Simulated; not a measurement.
Relaxed structures of C₂H₃S₂ (charge +1), singlet (PBE0-D4/def2-TZVP; forces vanish, vibrations not checked; lower isomers may exist, and structures with a doubtful reference or unclear bonds are left out; Å). Program: an electronic-structure code. Basis: def2-TZVPP. Cores are frozen in the correlated methods.

(1) Rank them by CCSD(T) energy, lowest first, and give each one's height above the lowest. Links in brackets join atoms within 1.22 times the sum of their covalent radii (1.1 for two metals). (To be estimated.)
A.
C₂H₃S₂ ([S][S]1[CH][CH2]1), total charge +1
```
7
angstrom
C -0.5245 0.9939 -0.1929
S 1.1664 0.4155 -0.3754
C -0.0602 -0.4596 0.0493
S 2.9725 0.6181 -0.7560
H -1.0680 1.2183 -1.1080
H -0.7386 1.6200 0.6705
H -0.4426 -1.4294 0.3391
```
B.
C₂H₃S₂ ([CH2][S][CH][S]), total charge +1
```
7
angstrom
C -0.4539 1.2722 -0.3138
S 0.7855 0.2887 -0.5955
C 0.4321 -1.2159 0.3016
S 1.4831 -2.3990 0.2160
H -0.4379 2.2573 -0.7749
H -1.2993 0.9959 0.3124
H -0.5095 -1.1993 0.8543
```
C.
C₂H₃S₂ ([SH2][C]1[CH][S]1), total charge +1
```
7
angstrom
C 0.0600 -0.1685 0.0390
S -0.6573 1.3504 0.0671
C 0.4655 -1.1616 0.7608
S 0.7929 -1.5590 -0.9228
H 0.1620 2.0764 -0.7489
H -1.6188 1.2381 -0.8960
H 0.5880 -1.5986 1.7422
```
D.
C₂H₃S₂ ([SH2][S]1[C][CH]1), total charge +1
```
7
angstrom
C 1.2385 -1.1600 -0.5745
S 0.7107 0.1682 0.6180
C 0.5550 -1.5106 0.5208
S -1.1988 1.1187 -0.3815
H -0.5343 1.4969 -1.4977
H -1.0834 2.3309 0.2077
H 0.1047 -2.2668 1.1486
```

T1 diagnostic: at most 0.023. The restricted Hartree–Fock reference is unstable towards an unrestricted one at one or more of these structures.

Answers

(1) The calculation gives: B (0.000 eV), C (1.877 eV), A (2.224 eV), D (2.525 eV). Heights count from the lowest.

For scale, one of the runs: CCSD(T)/def2-TZVPP, 188 basis functions, launched by `dft run in.yaml --threads 2 --pin off --events-out ev --progress --plain --max-ram 4352MiB`. The run took 44 s on 2 CPU threads of an Arm Neoverse V2 (shared host), with 1.9 GiB of host memory at its peak.
